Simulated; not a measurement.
A made-up structure of C3H3O (charge -1), closed shell:

```csv
atom,x (Å),y (Å),z (Å)
O1,-1.5133,-1.2590,0.7677
C2,-0.5211,-0.6618,0.3133
C3,0.7257,-0.5462,-0.1220
C4,-0.0629,0.7362,-0.1365
H5,-1.3206,-2.1680,1.0458
H6,0.1157,1.5243,0.6157
H7,-0.4436,1.1611,-1.0817
```

It is relaxed with PBE-D4/def2-SVPD and then PBE0-D4/def2-TZVPD. Atoms count as bonded within 1.22 times the sum of their covalent radii (H–H: 0.88 Å). The end point is not checked to be a true minimum.

Question: Does its bonding change? (A judgement: the text doesn't fix the answer.)

Answer: By the calculation: No: no bond forms or breaks.

Where it ends: The first stage lowers the energy by 0.77 eV in 7 steps. It ends as C₃H₃O ([OH][C]1[C][CH2]1), total charge -1:
```csv
atom,x (Å),y (Å),z (Å)
O1,-1.5685,-1.2454,0.8388
C2,-0.4798,-0.5776,0.3115
C3,0.7569,-0.6630,-0.0896
C4,-0.1313,0.7397,-0.1159
H5,-1.2612,-2.1546,0.9472
H6,0.1186,1.5411,0.5972
H7,-0.4549,1.1464,-1.0869
```

Labels in which every atom is bracketed show which atoms are joined, not bond orders.

For scale, one of the runs: PBE0-D4/def2-TZVPD relaxation, 178 basis functions, launched by `dft run in.yaml --threads 2 --pin off --events-out ev --progress --plain --max-ram 4352MiB`. The run took about 23 s on 2 CPU threads of an Arm Neoverse V2 (shared host).
